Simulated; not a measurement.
A run for the program: R-RI-MP2/aug-cc-pVQZ on CH5N (SMILES CN). Files ending in .json are basis or fitting sets from the Basis Set Exchange.

Input:
```yaml
crystal:
  periodic: [false, false, false]
  atoms:
    - {symbol: C, position_ang: [-0.16183850, 0.74581251, 3.36498978]}
    - {symbol: N, position_ang: [0.07303548, -0.68857416, 3.20940084]}
    - {symbol: H, position_ang: [0.22557977, 1.07124101, 4.33177886]}
    - {symbol: H, position_ang: [-1.23650981, 0.93543199, 3.36761168]}
    - {symbol: H, position_ang: [0.28933845, 1.37897300, 2.58881868]}
    - {symbol: H, position_ang: [1.06508181, -0.89276420, 3.21696124]}
    - {symbol: H, position_ang: [-0.28608244, -1.01388700, 2.32028111]}
basis:
  gaussian:
    orbitals: aug-cc-pVQZ
    fitting: {mean_field: def2-universal-JKFIT, correlation: aug-cc-pVQZ-RIFIT.json}
magnetization: {spin_polarized: false}
correlation: {method: mp2, electrons: outside_noble_gas}
scf: {lower_state_search: off}
```

It printed:

```
WARN dft: RAYON_NUM_THREADS=1 ignored (pool sized by the plan → 1); use --threads N
Functional definition: HF
these checks for a lower state are left out or cut short: stability, starts, cluster_reference, orbital_swaps, neighbouring_geometries, increment
integrals: 0.42 GiB planned
242 factors; integrals over basis functions are off by at most 4.0e0 eV
mean field: 0.66 GiB planned
mean field evaluation 1: about -2589.7514 eV, gradient 3.3e1 eV
mean field evaluation 2: about -2591.5948 eV, gradient 1.7e1 eV
mean field evaluation 4: about -2592.1939 eV, gradient 6.0e-1 eV
mean field -2592.19514170 eV, -95.2614144044 hartree, gradient 3.0e-6 eV, S^2 0.000000; 0 other end points of the search recorded, 0 dependent functions left out
2 core orbitals not correlated
736 factors; their error is unknown
reference -2592.19514170 eV, -95.2614144044 hartree; 7, 7 occupied and 381, 381 virtual orbitals, 736 factors
second order -11.81846950 eV of doubles, -0.00000000 eV of singles
Total energy: -2604.01361120 eV, -95.6957351478 hartree
Checks for a lower state left out: stability, starts, cluster_reference, orbital_swaps, neighbouring_geometries, increment
```

The calculation finished and met its thresholds.

Cost: very roughly 4 core-seconds.
